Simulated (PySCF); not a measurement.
NMR data simulated for an unnamed compound:

¹H NMR (600 MHz, computed): δ 6.50 (m, 1H), 5.93 (m, 1H), 5.78 (m, 1H), 4.17 (m, 1H), 1.17 (m, 3H).

¹³C{¹H} NMR (computed): δ 148.7 (CH), 129.4 (CH2), 9.5 (CH3).

All values are calculated (PySCF 2.14): B97-2/pcSseg-2 with gauge-including orbitals, geometry from PBE0-D3(BJ)/def2-TZVP. No solvent model, fast rotation and ring inversion assumed for equivalent nuclei, one computed conformer, relativity neglected.

Chemical shifts δ = σref − σ; ¹H (σref 31.64), ¹³C (σref 185.38) against TMS, all at this level.

**Question.** Which of these does the molecule contain: a Si–CH3 group, a CF3 group, a tert-butyl group, a non-aromatic C=C double bond, a vinyl group CH=CH2?

**Answer.** 
- A Si–CH3 group: no.
- A CF3 group: no.
- A tert-butyl group: no.
- A non-aromatic C=C double bond: yes.
- A vinyl group CH=CH2: yes (δC 129.4, 148.7; δH 5.93 (m), 5.78 (m), 6.50 (m)).

The data belong to SMILES C=CPC, C3H7P; they needn't prove each group on their own.

Carbon signals by region: 2 in the sp2 and nitrile region (100–160 ppm), 1 below 50 ppm.

Splittings by ³¹P in the carbon and heteronuclear signals aren't shown, as no couplings were computed. Shifts are as computed. Against solution values, carbons near 30 ppm lie about +3 ppm off and those near 130 ppm about +7 ppm. Of 1211 compounds with measured shifts, 218 miss one by over three times the rms of a fit or turn the order of signals round; such compounds aren't used in these exercises. Multiplicities follow the n + 1 count of equivalent neighbours, as no J values were calculated; m marks all less simple cases, F and P coupling included.

Time and hardware: the B97-2/pcSseg-2 NMR shielding run behind this (11 atoms in its input) took 39 s (wall time) on one thread of Arm Neoverse N1, with a peak memory of 0.98 GiB. The host was shared, so the time is rough.
